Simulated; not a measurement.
input.yaml

```yaml
crystal:
  periodic: [false, false, false]
  atoms:
    - { symbol: B, position_ang: [0.001644, 0.119809, 0.12984] }
    - { symbol: Cl, position_ang: [-0.012371, 0.639743, 1.856781] }
    - { symbol: H, position_ang: [1.047469, 0.172242, -0.428398] }
    - { symbol: H, position_ang: [-1.048555, 0.098975, -0.422251] }
    - { symbol: F, position_ang: [0.070603, -1.902166, 0.500504] }
    - { symbol: H, position_ang: [0.061512, -1.857803, 1.444224] }
basis:
  gaussian: { orbitals: "6-31G*" }
hamiltonian:
  xc: b3lyp
neb:
  order_check: false
  images: 5
  f_tol: 0.05
  max_iterations: 60
  final_atoms:
    - { symbol: B, position_ang: [0.17450704, -0.23196066, -0.75507881] }
    - { symbol: Cl, position_ang: [-0.53532118, -0.82834728, 3.56197887] }
    - { symbol: H, position_ang: [0.85689458, -0.43192409, -1.71333399] }
    - { symbol: H, position_ang: [-0.79055155, 0.46822614, -0.73272473] }
    - { symbol: F, position_ang: [0.52489851, -0.84184009, 0.37793846] }
    - { symbol: H, position_ang: [-0.11012539, -0.86335402, 2.34192019] }
  initial_path:
    images:
      - { positions_ang: [[0.001644, 0.119809, 0.12984], [-0.012371, 0.639743, 1.856781], [1.047469, 0.172242, -0.428398], [-1.048555, 0.098975, -0.422251], [0.070603, -1.902166, 0.500504], [0.061512, -1.857803, 1.444224]] }
      - { positions_ang: [[0.0004212, 0.08176569, 0.08828387], [-0.00949009, 0.42003638, 1.97619697], [1.04128582, 0.12079468, -0.48190978], [-1.04305358, 0.06829993, -0.47838286], [0.07155371, -1.77995468, 0.49986538], [0.05958495, -1.64014199, 1.47664642]] }
      - { positions_ang: [[-0.00080159, 0.04372238, 0.04672774], [-0.00660918, 0.20032975, 2.09561294], [1.03510263, 0.06934735, -0.53542157], [-1.03755217, 0.03762485, -0.53451472], [0.07250441, -1.65774337, 0.49922676], [0.05765789, -1.42248097, 1.50906885]] }
      - { positions_ang: [[-0.00202439, 0.00567907, 0.00517161], [-0.00372826, -0.01937687, 2.21502892], [1.02891945, 0.01790003, -0.58893335], [-1.03205075, 0.00694978, -0.59064658], [0.07345512, -1.53553205, 0.49858814], [0.05573084, -1.20481996, 1.54149127]] }
      - { positions_ang: [[0.05681942, -0.07353417, -0.24824519], [-0.1809259, -0.28903368, 2.66401224], [0.97157782, -0.13204134, -0.96373356], [-0.95155102, 0.16070856, -0.63800597], [0.22393625, -1.3043014, 0.45837158], [0.00044543, -1.09099798, 1.80830091]] }
      - { positions_ang: [[0.11566323, -0.15274741, -0.501662], [-0.35812354, -0.55869048, 3.11299556], [0.9142362, -0.28198272, -1.33853378], [-0.87105129, 0.31446735, -0.68536535], [0.37441738, -1.07307074, 0.41815502], [-0.05483998, -0.977176, 2.07511055]] }
      - { positions_ang: [[0.17450704, -0.23196066, -0.75507881], [-0.53532118, -0.82834728, 3.56197887], [0.85689458, -0.43192409, -1.71333399], [-0.79055155, 0.46822614, -0.73272473], [0.52489851, -0.84184009, 0.37793846], [-0.11012539, -0.86335402, 2.34192019]] }
```

Run as:

```bash
$ dft run input.yaml --threads 1 --pin off --max-ram 2048MiB --backend cpu --events-out ev --progress --plain --runs-dir out
```

Hardware: 1 thread of Intel(R) Xeon(R) 6975P-C (Granite Rapids) (shared host).

Task: Roughly how long does this run take, and how much memory?

Result: 120 s, with a peak of 0.12 GiB, for 31 band iterations.
